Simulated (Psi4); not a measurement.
# UMP2/6-311G (DKH2, density fitting for correlation) run of C2H2NO (SMILES [H]/N=C/[C]=O)

What is the electrostatic solvation energy at fixed shape (IEF-PCM, methanol) of C2H2NO at UMP2/6-311G (DKH2, density fitting for correlation)? 

The results are computed with Psi4 1.11.

1 further run of the same task is left out (set aside as unsound or not needed).

## (1) The structure to begin with

The species is C2H2NO (6 atoms), meant as a doublet with charge 0. As SMILES, `[H]/N=C/[C]=O`. The shape is that of a GFN2-xTB optimisation.

Bond lengths: N1–C2 1.309 Å, C2–C3 1.341 Å, C3–O4 1.162 Å, N1–H5 1.015 Å, C2–H6 1.103 Å. Angles: N1–C2–C3 126.8°, C2–C3–O4 173.2°, N1–C2–H6 124.5°, C3–C2–H6 108.7°, C2–N1–H5 112.8°.

## (2) The energy at UMP2/6-311G (DKH2, density fitting for correlation)

The input, c2h2no.json:

```json
{
  "schema_name": "qcschema_input",
  "schema_version": 1,
  "molecule": {
    "schema_name": "qcschema_molecule",
    "schema_version": 2,
    "symbols": ["N", "C", "C", "O", "H", "H"],
    "geometry": [-1.06523862, 1.02646144, -2.02336756, -0.19292214, 0.2587791, 0.16013539, 1.41757805, -1.65543788, 0.56368641, 2.79139005, -3.25919175, 1.16830428, -2.26559265, 2.51475304, -1.86404475, -0.68523359, 1.11461716, 1.99530512],
    "molecular_charge": 0,
    "molecular_multiplicity": 2,
    "fix_symmetry": "c1"
  },
  "driver": "energy",
  "model": {
    "method": "mp2",
    "basis": "6-311G"
  },
  "keywords": {
    "reference": "uhf",
    "scf_type": "pk",
    "freeze_core": true,
    "mp2_type": "df",
    "relativistic": "dkh",
    "dkh_order": 2
  }
}
```

Command:

```bash
psi4 --qcschema c2h2no.json -n 1 --memory 1600MB
```

stdout:

```text
[...]
  Running in c1 symmetry.
[...]
  Nuclear repulsion =   96.174411284646837
[...]
  Multiplicity = 2
[...]
  Nalpha       = 15
  Nbeta        = 14
[...]
    Number of basis functions: 58
[...]
   @UHF iter   1:  -206.03086859307771   -6.83379e-01   8.91995e-03 ADIIS/DIIS
[...]
   @UHF iter  21:  -206.18616717798179   -5.62750e-12   8.64708e-09 DIIS
[...]
   @S^2 Observed:                8.800809761E-01
[...]
    Orbital Energies [Eh]
    ---------------------
    Alpha Occupied:
       1A    -20.666708     2A    -15.603614     3A    -11.408715
       4A    -11.314133     5A     -1.518301     6A     -1.267966
       7A     -1.031374     8A     -0.760652     9A     -0.729615
      10A     -0.702293    11A     -0.687778    12A     -0.595709
      13A     -0.557642    14A     -0.470773    15A     -0.331940
    Alpha Virtual:
      16A      0.091802    17A      0.162930    18A      0.184336
      19A      0.206095    20A      0.296278    21A      0.432235
      22A      0.464183    23A      0.522231    24A      0.542974
      25A      0.585718    26A      0.628331    27A      0.657879
[...]
  @UHF Final Energy:  -206.18616717798179
   => Energetics <=
    Nuclear Repulsion Energy =             96.1744112846468369
    One-Electron Energy =                -470.1805300142895021
    Two-Electron Energy =                 167.8199515516608642
    Total Energy =                       -206.1861671779817868
  UHF NO Occupations:
  HONO-2 :   13  A 1.9984676
  HONO-1 :   14  A 1.9387979
[...]
 Multipole Moments:
 ------------------------------------------------------------------------------------
     Multipole            Electronic (a.u.)      Nuclear  (a.u.)        Total (a.u.)
 ------------------------------------------------------------------------------------
 L = 1.  Multiply by 2.5417464519 to convert [e a0] to [Debye]
 Dipole X            :          1.5351900           -2.1901451           -0.6549551
 Dipole Y            :         -1.8052675            2.6924041            0.8871366
 Dipole Z            :          0.5338883            0.0858836            0.6197719
 Magnitude           :                                                    1.2649485
[...]
```

The result, in JSON:

```text
{
 "driver": "energy",
 "model": {
  "method": "mp2",
  "basis": "6-311G"
 },
 "success": true,
 "return_result": -206.5942666683213,
 "properties": {
  "calcinfo_nbasis": 58,
  "calcinfo_nmo": 58,
  "calcinfo_nalpha": 15,
  "calcinfo_nbeta": 14,
  "calcinfo_natom": 6,
  "nuclear_repulsion_energy": 96.17441128464684,
  "return_energy": -206.5942666683213,
  "scf_one_electron_energy": -470.1805300142895,
  "scf_two_electron_energy": 167.81995155166086,
  "scf_dipole_moment": [-0.6549550723499737, 0.8871365746438409, 0.6197719184773398],
  "scf_total_energy": -206.1861671779818,
  "scf_iterations": 21,
  "mp2_same_spin_correlation_energy": -0.10792855935664636,
  "mp2_opposite_spin_correlation_energy": -0.3001709309828729,
  "mp2_singles_energy": -3.020103992820911e-26,
  "mp2_doubles_energy": -0.40809949033951926,
  "mp2_correlation_energy": -0.40809949033951926,
  "mp2_total_energy": -206.5942666683213
 }
}
```

Run time: 2.9 s. Hardware: 1 thread of Intel Xeon Platinum 8259CL at 2.50GHz (Skylake/Cascade Lake), shared host; peak memory 0.21 GiB.

## (3) A single-point energy at UMP2/6-311G (DKH2, density fitting for correlation, IEF-PCM methanol)

The input, calc.dat:

```
memory 1600 MB

molecule molecule1 {
  0 2
  N     -0.563700     0.543180    -1.070720
  C     -0.102090     0.136940     0.084740
  C      0.750150    -0.876020     0.298290
  O      1.477140    -1.724690     0.618240
  H     -1.198900     1.330750    -0.986410
  H     -0.362610     0.589830     1.055870
  units angstrom
  symmetry c1
}

set {
  reference uhf
  scf_type pk
  freeze_core true
  mp2_type df
  relativistic dkh
  dkh_order 2
  pcm true
}

pcm = {
  Units = Angstrom
  Medium {
    SolverType = IEFPCM
    Solvent = Methanol
  }
  Cavity {
    Type = GePol
    RadiiSet = UFF
    Scaling = False
    Area = 0.3
    Mode = Implicit
  }
}

energy('mp2/6-311G')
print_variables()
```

Command:

```bash
psi4 -i calc.dat -o calc.out -n 1
```

calc.out:

```text
[...]
  Running in c1 symmetry.
[...]
  Nuclear repulsion =   96.174411317368453
[...]
  Multiplicity = 2
[...]
  Nalpha       = 15
  Nbeta        = 14
[...]
    Number of basis functions: 58
[...]
   @UHF iter   1:  -206.06082606225164   -7.12933e-01   8.54351e-03 DIIS/ADIIS
[...]
   @UHF iter  21:  -206.19910960449545   -1.98952e-12   6.55762e-09 DIIS
[...]
   @S^2 Observed:                8.833736384E-01
[...]
    Orbital Energies [Eh]
    ---------------------
    Alpha Occupied:
       1A    -20.659845     2A    -15.597506     3A    -11.404158
       4A    -11.304485     5A     -1.513915     6A     -1.259171
       7A     -1.022638     8A     -0.759674     9A     -0.718765
      10A     -0.699702    11A     -0.680147    12A     -0.593445
      13A     -0.551430    14A     -0.469049    15A     -0.328152
    Alpha Virtual:
      16A      0.103170    17A      0.185779    18A      0.206706
      19A      0.215566    20A      0.304170    21A      0.451356
      22A      0.473833    23A      0.530256    24A      0.550327
      25A      0.597101    26A      0.635520    27A      0.668557
[...]
  @UHF Final Energy:  -206.19910960449545
   => Energetics <=
    Nuclear Repulsion Energy =             96.1744113173684525
    One-Electron Energy =                -470.2441095622291414
    Two-Electron Energy =                 167.8855454922660044
    PCM Polarization Energy =              -0.0149568519008014
    Total Energy =                       -206.1991096044954475
  UHF NO Occupations:
  HONO-2 :   13  A 1.9985039
[...]
 Multipole Moments:
 ------------------------------------------------------------------------------------
     Multipole            Electronic (a.u.)      Nuclear  (a.u.)        Total (a.u.)
 ------------------------------------------------------------------------------------
 L = 1.  Multiply by 2.5417464519 to convert [e a0] to [Debye]
 Dipole X            :          1.3765135           -2.1901451           -0.8136316
 Dipole Y            :         -1.5929356            2.6924041            1.0994684
 Dipole Z            :          0.6649180            0.0858836            0.7508017
 Magnitude           :                                                    1.5602981
[...]
```

It took 8.1 s on 1 thread of Intel Xeon Platinum 8259CL at 2.50GHz (Skylake/Cascade Lake), shared host; peak memory 0.22 GiB.

## (4) Outcome

Level: UMP2/6-311G (DKH2, density fitting for correlation), 4 core orbitals frozen.

| quantity | value |
| --- | --- |
| gas phase: total energy | -206.59427 Eh |
| gas phase: HOMO energy (Hartree–Fock orbitals) (highest over α and β) | -9.03 eV |
| gas phase: LUMO energy (Hartree–Fock orbitals) (lowest over α and β) | 2.50 eV |
| gas phase: correlation energy (4 core orbitals frozen) | -408.1 mEh |
| gas phase: ⟨S²⟩ of the reference determinant | 0.880 |
| IEF-PCM, methanol: total energy | -206.60374 Eh |
| IEF-PCM, methanol: HOMO energy (Hartree–Fock orbitals) (highest over α and β) | -8.93 eV |
| IEF-PCM, methanol: LUMO energy (Hartree–Fock orbitals) (lowest over α and β) | 2.81 eV |
| IEF-PCM, methanol: correlation energy (4 core orbitals frozen) | -404.6 mEh |
| IEF-PCM, methanol: solvent term in the energy | -39.3 kJ/mol |
| IEF-PCM, methanol: ⟨S²⟩ of the reference determinant | 0.883 |
| energy change from gas to solvent at fixed shape | -0.258 eV |

The solvent model (IEF-PCM, methanol) lowers the energy by 0.26 eV (−5.9 kcal/mol) at the same shape. It holds the electrostatic part alone, without cavity or dispersion terms. ⟨S²⟩ (gas phase) is 0.88 where a pure doublet has 0.75: the reference is spin-contaminated. ⟨S²⟩ (IEF-PCM, methanol) is 0.88 where a pure doublet has 0.75: the reference is spin-contaminated.
